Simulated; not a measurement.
`C=NC=N`: the same geometry under several functionals.

```yaml
crystal:
  periodic: [false, false, false]
  atoms:
    - {symbol: C, position_ang: [-0.486633, 1.298901, -0.211172]}
    - {symbol: N, position_ang: [-0.470867, 0.195161, 0.406262]}
    - {symbol: C, position_ang: [0.451406, -0.760898, -0.057024]}
    - {symbol: N, position_ang: [0.591202, -1.905116, 0.448768]}
    - {symbol: H, position_ang: [0.171910, 1.519279, -1.061608]}
    - {symbol: H, position_ang: [-1.179470, 2.077047, 0.102716]}
    - {symbol: H, position_ang: [1.076969, -0.471762, -0.911789]}
    - {symbol: H, position_ang: [-0.062416, -2.009713, 1.228045]}
basis:
  gaussian: {orbitals: def2-TZVPP}
hamiltonian: {xc: {name: PBE-QIDH}}
```

```sh
$ dft run in.yaml --threads 2 --pin off --events-out ev --progress --plain
```

Output, abridged:

```
Functional definition: PBE-QIDH
1087 factors; integrals over basis functions are off by at most 1.2e-3 eV
mean field evaluation 1: about -5101.8570 eV, gradient 4.1e1 eV
mean field evaluation 2: about -5101.8583 eV, gradient 4.1e1 eV
mean field evaluation 4: about -5105.3931 eV, gradient 4.7e0 eV
mean field evaluation 8: about -5105.4562 eV, gradient 3.0e-1 eV
mean field evaluation 16: about -5105.4567 eV, gradient 1.5e-4 eV
mean field -5105.45673123 eV, -187.6220742697 hartree, gradient 9.9e-6 eV, S^2 0.000000; 0 other end points of the search recorded, 0 dependent functions left out
4 core orbitals not correlated: weight in the atoms' cores, before any rotation towards them, 1.000 or more for the frozen orbitals, at most 0.000 for the correlated occupied ones
reference -5105.45674106 eV, -187.6220746312 hartree; 11, 11 occupied and 165, 165 virtual orbitals, 1087 factors
second order -22.05149225 eV of doubles, -0.00000000 eV of singles
Total energy: -5112.80723848 eV, -187.8922004290 hartree
```

It took 4.9 s on 2 threads of a server CPU on a shared host, with 0.34 GiB of host memory at the peak.

The same input with `hamiltonian: {xc: {name: r2SCANh}, dispersion: d4}` (abridged; 4.3 s):

```
Functional definition: r2SCANh
mean field evaluation 16: about -5116.4962 eV, gradient 5.7e-5 eV
mean field -5116.49616220 eV, -188.0277658751 hartree, gradient 1.1e-5 eV, S^2 0.000000
Total energy: -5116.52632687 eV, -188.0288744063 hartree
```

With the line `hamiltonian: {xc: lda}` (abridged; 1.2 s):

```
Functional definition: SPW92
mean field evaluation 16: about -5075.7502 eV, gradient 5.3e-4 eV
mean field -5075.75023366 eV, -186.5303806199 hartree, gradient 5.0e-5 eV, S^2 0.000000
Total energy: -5075.75026505 eV, -186.5303817733 hartree
```

The same input with `hamiltonian: {xc: {name: B3LYP}, dispersion: d4}` and forces (abridged; 2.9 s):

```
Functional definition: B3LYP
mean field evaluation 16: about -5119.9840 eV, gradient 2.7e-5 eV
mean field -5119.98400456 eV, -188.1559417178 hartree, gradient 2.8e-5 eV, S^2 0.000000
Total energy: -5120.17260643 eV, -188.1628727086 hartree
Atom 0 force    -0.073074     0.263591    -0.071699 eV/Å
Atom 1 force    -0.054160     0.003186     0.059096 eV/Å
Atom 2 force     0.152754    -0.003000    -0.167645 eV/Å
Atom 3 force    -0.008942    -0.158934     0.102051 eV/Å
Atom 4 force    -0.049916    -0.001400     0.055920 eV/Å
Atom 5 force     0.051638    -0.039152    -0.034626 eV/Å
Atom 6 force    -0.038850    -0.018515     0.053569 eV/Å
Atom 7 force     0.020550    -0.045775     0.003335 eV/Å
Dipole moment:    -0.121958     0.575870    -0.197339 e Å
```

With the line `hamiltonian: {xc: {name: wB97M-V}}` and forces (abridged; 6.5 s):

```
Functional definition: wB97M-V
mean field evaluation 16: about -5117.8290 eV, gradient 7.8e-5 eV
mean field -5117.82904153 eV, -188.0767482872 hartree, gradient 7.9e-5 eV, S^2 0.000000
Total energy: -5117.82908164 eV, -188.0767497611 hartree
Atom 0 force    -0.000329     0.049678    -0.028522 eV/Å
Atom 1 force    -0.270335     0.308383     0.121047 eV/Å
Atom 2 force     0.330739    -0.269351    -0.209746 eV/Å
Atom 3 force    -0.043637     0.045753     0.022223 eV/Å
Atom 4 force    -0.056246    -0.046753     0.088966 eV/Å
Atom 5 force     0.064826    -0.081671    -0.024689 eV/Å
Atom 6 force    -0.055899    -0.028927     0.078310 eV/Å
Atom 7 force     0.030881     0.022888    -0.047589 eV/Å
Dipole moment:    -0.122702     0.588776    -0.203944 e Å
```

The same input with `hamiltonian: {xc: {name: B97M-V}}` (abridged; 6.5 s):

```
Functional definition: B97M-V
mean field evaluation 16: about -5119.3577 eV, gradient 2.8e-4 eV
mean field -5119.35769811 eV, -188.1329253803 hartree, gradient 2.8e-5 eV, S^2 0.000000
Total energy: -5119.35774789 eV, -188.1329272098 hartree
```

B3LYP takes the VWN-RPA correlation (the form of Gaussian; ORCA's B3LYP/G).
